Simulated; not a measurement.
# C5: levels of theory, part 2 of 2

Aim: for C5, compare levels of theory; the runs are relaxing the atoms, batch in weak fields and harmonic vibrations.

Hartree-Fock, Gaussian basis cc-pVTZ, and further levels as typed in the inputs. The steps go on from the part before.

**12. Batch in weak fields**

It takes final geometries of earlier steps.

Input file input.yaml:

```yaml
hamiltonian:
  xc: { name: B3LYP }
batch:
  members: [f0p.yaml, f0m.yaml, f1p.yaml, f1m.yaml, f2p.yaml, f2m.yaml]
output:
  forces: true
scf:
  lower_state_search: "off"
# f0m.yaml, one of 6 members:
crystal:
  periodic: [false, false, false]
  atoms:
    - { symbol: C, position_ang: [0.0, 0.0, -2.57848634] }
    - { symbol: C, position_ang: [0.0, 0.0, -1.28653194] }
    - { symbol: C, position_ang: [0.0, 0.0, 0.0] }
    - { symbol: C, position_ang: [0.0, 0.0, 1.28653194] }
    - { symbol: C, position_ang: [0.0, 0.0, 2.57848634] }
basis:
  gaussian:
    orbitals: "6-31g*"
    point_charges:
      - { charge: 2.500062, position_ang: [60.0, 0.0, 0.0] }
      - { charge: -2.500062, position_ang: [-60.0, 0.0, 0.0] }
```

Standard output, shortened:

```text
Warning: RAYON_NUM_THREADS=4 ignored (pool sized by the plan → 4); use --threads N
[...]
Functional definition: B3LYP
[...]
Member 2: Total energy: -5175.73562331 eV, -190.2047759172 hartree
Member 2: Atom 0 at     0.000000     0.000000    -2.578486 Å, force    -0.000000    -0.004238     0.000090 eV/Å
Member 2: Atom 1 at     0.000000     0.000000    -1.286532 Å, force     0.000000     0.000576     0.000071 eV/Å
[...]
Member 5: Atom 2 at     0.000000     0.000000     0.000000 Å, force    -0.000000     0.000000    -0.055762 eV/Å
Member 5: Atom 3 at     0.000000     0.000000     1.286532 Å, force     0.000000    -0.000000     0.059803 eV/Å
Member 5: Atom 4 at     0.000000     0.000000     2.578486 Å, force    -0.000000     0.000000    -0.031978 eV/Å
Member 5: Dipole moment:     0.000000    -0.000000    -0.026186 e Å
Member 5: Checks for a lower state left out: stability, starts, cluster_reference, orbital_swaps, neighbouring_geometries, increment
```

Run time: 4.1 s. Hardware: 4 threads of Arm Neoverse N1, shared host; peak memory 0.24 GiB.

**13. Harmonic vibrations**

It takes the final geometry of step 12.

Input file input.yaml:

```yaml
crystal:
  periodic: [false, false, false]
  atoms:
    - { symbol: C, position_ang: [0.0, 0.0, -2.57848634] }
    - { symbol: C, position_ang: [0.0, 0.0, -1.28653194] }
    - { symbol: C, position_ang: [0.0, 0.0, 0.0] }
    - { symbol: C, position_ang: [0.0, 0.0, 1.28653194] }
    - { symbol: C, position_ang: [0.0, 0.0, 2.57848634] }
basis:
  gaussian: { orbitals: "6-31g*" }
hamiltonian:
  xc: { name: B3LYP }
phonons: {}
```

On the command line:

```bash
$ dft run input.yaml --threads 4 --pin off --max-ram 6144MiB --backend cpu --events-out ev --progress --plain --runs-dir out
```

Standard output, shortened:

```text
Warning: RAYON_NUM_THREADS=4 ignored (pool sized by the plan → 4); use --threads N
[...]
[... 1 set-up line as earlier in the session ...]
[...]
809 factors; integrals over basis functions are off by at most 1.3e-4 eV
[...]
a density is far from that of the atoms, so the factors are made again for it
849 factors; integrals over basis functions are off by at most 7.1e-5 eV
[...]
Atom 1 at     0.000000     0.000000    -1.286532 Å, force    -0.000000    -0.000000     0.000076 eV/Å
Atom 2 at     0.000000     0.000000     0.000000 Å, force     0.000000     0.000000     0.000000 eV/Å
Atom 3 at     0.000000     0.000000     1.286532 Å, force    -0.000000     0.000000    -0.000076 eV/Å
Atom 4 at     0.000000     0.000000     2.578486 Å, force     0.000000     0.000000    -0.000067 eV/Å
Dipole moment:     0.000000     0.000000     0.000000 e Å
Vibrations: 138.41 138.41 284.94 284.94 661.08 661.08 800.79 1501.47 2048.23 2273.54 cm⁻¹, zero-point energy 0.545091 eV
```

It took 18 s on 4 threads of Arm Neoverse N1, shared host; peak memory 0.14 GiB.

Harmonic frequencies from the force constants, with rigid motions projected out (i: imaginary):

```tsv
mode	cm⁻¹	IR (km/mol)
1	138	14.2
2	138	14.2
3	285	0.0
4	285	0.0
5	661	4.2
6	661	4.2
7	801	0.0
8	1502	112.0
9	2049	0.0
10	2275	2395.8
```

**14. Relaxing the atoms: B3LYP, Gaussian basis cc-pVDZ**

Input file input.yaml:

```yaml
relax:
  f_tol: 0.001
  max_steps: 200
crystal:
  periodic: [false, false, false]
  atoms:
    - { symbol: C, position_ang: [0.0, 0.0, -2.585] }
    - { symbol: C, position_ang: [0.0, 0.0, -1.285] }
    - { symbol: C, position_ang: [0.0, 0.0, 0.0] }
    - { symbol: C, position_ang: [0.0, 0.0, 1.285] }
    - { symbol: C, position_ang: [0.0, 0.0, 2.585] }
basis:
  gaussian: { orbitals: cc-pVDZ }
hamiltonian:
  xc: { name: B3LYP }
```

On the command line:

```bash
$ dft run input.yaml --threads 4 --pin off --max-ram 6144MiB --backend cpu --events-out ev --progress --plain --runs-dir out
```

Standard output, shortened:

```text
Warning: RAYON_NUM_THREADS=4 ignored (pool sized by the plan → 4); use --threads N
[...]
[... 1 set-up line as earlier in the session ...]
[...]
752 factors; integrals over basis functions are off by at most 2.4e-4 eV
[...]
mean field -5176.15925589 eV, -190.2203441271 hartree, gradient 7.3e-5 eV, S^2 0.000000; 0 other end points of the search recorded, 0 dependent functions left out
[...]
reference -5176.15943839 eV, -190.2203508339 hartree; 15, 15 occupied and 55, 55 virtual orbitals, 752 factors
[...]
Atom 0 at     0.000000     0.000000    -2.586928 Å, force    -0.000000     0.000000     0.000184 eV/Å
Atom 1 at    -0.000000    -0.000000    -1.290800 Å, force     0.000000    -0.000000    -0.000316 eV/Å
Atom 2 at    -0.000000    -0.000000     0.000000 Å, force     0.000000    -0.000000     0.000000 eV/Å
Atom 3 at    -0.000000    -0.000000     1.290800 Å, force    -0.000000     0.000000     0.000316 eV/Å
Atom 4 at     0.000000     0.000000     2.586928 Å, force     0.000000     0.000000    -0.000184 eV/Å
Dipole moment:     0.000000     0.000000    -0.000000 e Å
```

Run time: 3.2 s. Hardware: 4 threads of Arm Neoverse N1, shared host; peak memory 0.12 GiB.

Step by step:

| step | energy from step 1 (eV) | largest force component (eV/Å) |
| --- | --- | --- |
| 1 | 0.0000 | 0.7066 |
| 2 | -0.0035 | 0.0891 |
| 3 | -0.0036 | 0.0003 |

Step 1 is the start.

Before: Bond lengths: C1–C2 1.300 Å, C2–C3 1.285 Å, C3–C4 1.285 Å, C4–C5 1.300 Å. Angles: C1–C2–C3 180.0°, C2–C3–C4 180.0°, C3–C4–C5 180.0°.

After: Bond lengths: C1–C2 1.296 Å, C2–C3 1.291 Å, C3–C4 1.291 Å, C4–C5 1.296 Å. Angles: C1–C2–C3 180.0°, C2–C3–C4 180.0°, C3–C4–C5 180.0°.

**15. Batch in weak fields**

It takes final geometries of earlier steps.

Input file input.yaml:

```yaml
hamiltonian:
  xc: { name: B3LYP }
batch:
  members: [f0p.yaml, f0m.yaml, f1p.yaml, f1m.yaml, f2p.yaml, f2m.yaml]
output:
  forces: true
scf:
  lower_state_search: "off"
# f0m.yaml, one of 6 members:
crystal:
  periodic: [false, false, false]
  atoms:
    - { symbol: C, position_ang: [0.0, 0.0, -2.5869277] }
    - { symbol: C, position_ang: [0.0, 0.0, -1.29079957] }
    - { symbol: C, position_ang: [0.0, 0.0, 0.0] }
    - { symbol: C, position_ang: [0.0, 0.0, 1.29079957] }
    - { symbol: C, position_ang: [0.0, 0.0, 2.5869277] }
basis:
  gaussian:
    orbitals: cc-pVDZ
    point_charges:
      - { charge: 2.500062, position_ang: [60.0, 0.0, 0.0] }
      - { charge: -2.500062, position_ang: [-60.0, 0.0, 0.0] }
```

Standard output, shortened:

```text
Warning: RAYON_NUM_THREADS=4 ignored (pool sized by the plan → 4); use --threads N
[...]
[... 1 set-up line as earlier in the session ...]
[...]
Member 3: Total energy: -5176.16307318 eV, -190.2204844099 hartree
Member 3: Atom 0 at     0.000000     0.000000    -2.586928 Å, force     0.000000     0.004251     0.000193 eV/Å
Member 3: Atom 1 at     0.000000     0.000000    -1.290800 Å, force    -0.000000    -0.000763    -0.000334 eV/Å
[...]
Member 5: Atom 2 at     0.000000     0.000000     0.000000 Å, force     0.000000     0.000000    -0.057269 eV/Å
Member 5: Atom 3 at     0.000000     0.000000     1.290800 Å, force     0.000000    -0.000000     0.062174 eV/Å
Member 5: Atom 4 at     0.000000     0.000000     2.586928 Å, force    -0.000000    -0.000000    -0.033288 eV/Å
Member 5: Dipole moment:     0.000000     0.000000    -0.027381 e Å
Member 5: Checks for a lower state left out: stability, starts, cluster_reference, orbital_swaps, neighbouring_geometries, increment
```

Run time: 5.6 s. Hardware: 4 threads of Arm Neoverse N1, shared host; peak memory 0.23 GiB.

**16. Results**

The summary covers parts 1 to 2.

| step | level | energy above the lowest (eV) | charge | 2S+1 typed | ⟨S²⟩ | dipole (D) | time |
| --- | --- | --- | --- | --- | --- | --- | --- |
| 2 | Hartree-Fock, Gaussian basis cc-pVTZ | 0.000 | 0 | 1 | 0.00 | 0.00 | 8.7 s |
| 4 | Hartree-Fock, Gaussian basis cc-pVTZ | 0.000 | 0 | 1 | 0.00 | 0.00 | 19 s |
| 5 | LDA, Gaussian basis cc-pVTZ | 0.000 | 0 | 1 | 0.00 | 0.00 | 3.9 s |
| 7 | LDA, Gaussian basis cc-pVTZ | 0.000 | 0 | 1 | 0.00 | 0.00 | 11 s |
| 8 | PBE, Gaussian basis cc-pVTZ | 0.000 | 0 | 1 | 0.00 | 0.00 | 4.7 s |
| 10 | PBE, Gaussian basis cc-pVTZ | 0.000 | 0 | 1 | 0.00 | 0.00 | 15 s |
| 11 | B3LYP, Gaussian basis 6-31g* | 0.000 | 0 | 1 | 0.00 | 0.00 | 5.9 s |
| 13 | B3LYP, Gaussian basis 6-31g* | 0.000 | 0 | 1 | 0.00 | 0.00 | 18 s |
| 14 | B3LYP, Gaussian basis cc-pVDZ | n/a | 0 | 1 | 0.00 | 0.00 | 3.2 s |

Energies compare only among runs of one formula, size, charge, level and basis; each such set counts from its lowest member.

```
                      quantity             value
  mean polarisability (step 3)           9.83 Å³
 harmonic frequencies (step 4)  109 to 2316 cm⁻¹
    zero-point energy (step 4)          0.549 eV
  mean polarisability (step 6)           9.70 Å³
 harmonic frequencies (step 7)  113 to 2245 cm⁻¹
    zero-point energy (step 7)          0.513 eV
  mean polarisability (step 9)           9.77 Å³
harmonic frequencies (step 10)  114 to 2201 cm⁻¹
   zero-point energy (step 10)          0.505 eV
 mean polarisability (step 12)           8.34 Å³
harmonic frequencies (step 13)  138 to 2275 cm⁻¹
   zero-point energy (step 13)          0.545 eV
 mean polarisability (step 15)           8.93 Å³
```

In step 4 all modes are real: a minimum. In step 7 all modes are real: a minimum. In step 10 all modes are real: a minimum. In step 13 all modes are real: a minimum.
